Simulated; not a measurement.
Input file:

```yaml
crystal:
  periodic: [false, false, false]
  atoms:
    - {symbol: Be, position_ang: [0.000000, -0.195718, 0.000002]}
    - {symbol: H, position_ang: [0.000000, 0.874967, -0.919464]}
    - {symbol: H, position_ang: [0.000000, 0.874985, 0.919447]}
basis:
  gaussian: {orbitals: def2-SVPD, point_charges: [{charge: 0.50, position_ang: [3.600, -0.719, 0.850]}]}
total_charge: 1
correlation: {active_space: {window: {electrons: 3, orbitals: 3}}}
scf: {lower_state_search: full}
magnetization: {spin_polarized: true, initial_magnetization: 1}
```

```sh
$ dft run in.yaml --threads 1 --pin off --events-out ev --progress --plain --max-ram 2393MiB
```

Question: How does this run end?

Answer: Refused. The input was made wrong on purpose (active space on unrestricted orbitals), so the run isn't a sound calculation of what was asked.
```
Error: invalid value for `correlation.active_space`: it starts from restricted Hartree–Fock orbitals; set hamiltonian.xc: hf without magnetization.spin_polarized
```

Time and hardware: the calculation behind this (3 atoms in its input) lasted 0.03 s of wall time on one thread of Arm Neoverse V1. The host was shared with other jobs. The program was a development build.
